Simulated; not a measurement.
## A barrier at the coupled-cluster level

Start structure (CH$_{6}$Si, singlet), relaxed at PBE0-D4/def2-TZVP:

```csv
atom,x (Å),y (Å),z (Å)
Si1,-0.2180,-0.8457,-0.1331
H2,-1.5438,-0.9492,-0.8010
H3,0.7909,-1.5195,-0.9950
H4,-0.2901,-1.5800,1.1593
C5,0.2435,0.9451,0.1486
H6,1.2164,1.0225,0.6392
H7,0.2972,1.4856,-0.7991
H8,-0.4961,1.4411,0.7810
```

The step: CH₆Si ([CH3][SiH3]) → CH₄Si ([CH3][SiH]) + H₂; bonds formed: H2–H3; bonds broken: Si1–H2, Si1–H3. Computed with an electronic-structure code (basis: def2-TZVPP and def2-QZVPP); correlated methods freeze the cores. Extrapolation: Hartree–Fock as exp(−7.88 √X), correlation as X^−2.97. Energies below are by CCSD(T) at an estimated basis limit (MP2 extrapolated from triple and quadruple zeta, plus CCSD(T) − MP2 in triple zeta).

**Question.** What are the electronic barrier and the energy of the step, from the start structure to the end structure? (Judge from chemistry; the value comes from the calculation.)

**Answer.** Computed: Barrier 63.96 kcal/mol; step energy 57.97 kcal/mol (uphill); reverse barrier, their difference, 5.99 kcal/mol. Barrier and step energy count from the start structure, the reverse barrier from the end structure.

The saddle point: One imaginary mode of 1043i cm⁻¹.
```tsv
pair	start (Å)	saddle (Å)	end (Å)
H2–H3	2.41	1.09	0.81
Si1–H2	1.49	1.54	1.79
Si1–H3	1.49	1.66	1.88
```

Zero-point energy (harmonic, PBE0-D4): ZPE is 38.18 kcal/mol at the start and 35.74 kcal/mol at the saddle, so the barrier goes from 63.96 to 61.52 kcal/mol.

First-order rate constant out of the start structure at 498 K by transition-state theory, with harmonic vibrational free energies alone and no tunnelling: ΔA‡ = 61.35 kcal/mol, so k = (kB T/h) exp(−ΔA‡/kB T) ≈ 10^-14 s⁻¹ (an order of magnitude at best: rotation, the number of equivalent paths and anharmonicity are left out).

T1 diagnostic: at most 0.013. The restricted Hartree–Fock reference is unstable towards an unrestricted one at one or more of these structures.

Losses and insertions of silylenes and their heavier kin drive the gas-phase chemistry of silicon and germanium vapour deposition.

Labels in which every atom is bracketed show which atoms are joined, not bond orders.

For scale, one of the runs: CCSD(T)/def2-TZVPP, 157 basis functions, launched by `dft run in.yaml --threads 2 --pin off --events-out ev --progress --plain --max-ram 4352MiB`. Hardware: 2 CPU threads of an Intel Xeon 6975P-C, shared host. Wall time 5.5 s; peak host memory 1.2 GiB.
